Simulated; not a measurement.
The input, for the program:

```yaml
crystal:
  periodic: [false, false, false]
  atoms:
    - {symbol: Ge, position_ang: [0.000006, -0.164187, 2.570072]}
    - {symbol: Si, position_ang: [-0.000013, -0.261137, 0.376882]}
    - {symbol: O, position_ang: [0.000021, -0.217096, -1.257726]}
    - {symbol: H, position_ang: [-0.000014, 0.642420, -1.689228]}
basis:
  gaussian: {orbitals: def2-SVP}
total_charge: 1
magnetization: {spin_polarized: false}
correlation: {method: ccsd, electrons: outside_noble_gas}
scf: {lower_state_search: light}
```

```sh
$ dft run in.yaml --threads 1 --pin off --events-out ev --progress --plain --max-ram 2393MiB
```

Log:

```
662 factors; integrals over basis functions are off by at most 7.4e-4 eV
mean field evaluation 1: about -66360.1128 eV, gradient 6.1e1 eV
mean field evaluation 2: about -66360.1135 eV, gradient 6.1e1 eV
mean field evaluation 4: about -66368.3487 eV, gradient 4.6e0 eV
mean field evaluation 8: about -66368.4478 eV, gradient 2.0e-1 eV
mean field evaluation 16: about -66368.4332 eV, gradient 1.3e0 eV
mean field evaluation 32: about -66368.1616 eV, gradient 5.6e-4 eV
mean field evaluation 64: about -66368.1616 eV, gradient 5.0e-4 eV
mean field evaluation 96: about -66368.1616 eV, gradient 3.0e-2 eV
mean field evaluation 128: about -66362.2722 eV, gradient 3.9e0 eV
mean field -66368.44847449 eV, -2438.9954952872 hartree, gradient 2.5e-6 eV, S^2 0.000000; 5 other end points of the search recorded, 0 dependent functions left out; unrestricted orbitals would lower it
mean field evaluation 160: about -66368.5592 eV, gradient 6.9e0 eV
determinant -66368.44847449 eV, -2438.9954952872 hartree, with singles and doubles -66378.15423157 eV, -2439.3521752811 hartree
determinant -66368.16164445 eV, -2438.9849544780 hartree, with singles and doubles -66377.80077277 eV, -2439.3391859098 hartree
determinant -66368.44847449 eV, -2438.9954952872 hartree, with singles and doubles -66378.15696372 eV, -2439.3522756858 hartree
determinant -66368.16164445 eV, -2438.9849544780 hartree, with singles and doubles -66377.80774473 eV, -2439.3394421249 hartree
20 core orbitals not correlated: weight in the atoms' cores, before any rotation towards them, 1.000 or more for the frozen orbitals, at most 0.000 for the correlated occupied ones
reference -66368.44847449 eV, -2438.9954952872 hartree; 7, 7 occupied and 42, 42 virtual orbitals, 662 factors
second order -8.86873862 eV of doubles, -0.00000000 eV of singles
cycle   1  -9.70849401 eV  change   -4.8e-6 eV  update   2.9e-6
Total energy: -66378.15696850 eV, -2439.3522758616 hartree
```

The T1 diagnostic is 0.023.

Ran on 1 thread of Arm Neoverse V1, shared host: 4.7 s wall, 0.13 GiB peak host memory.
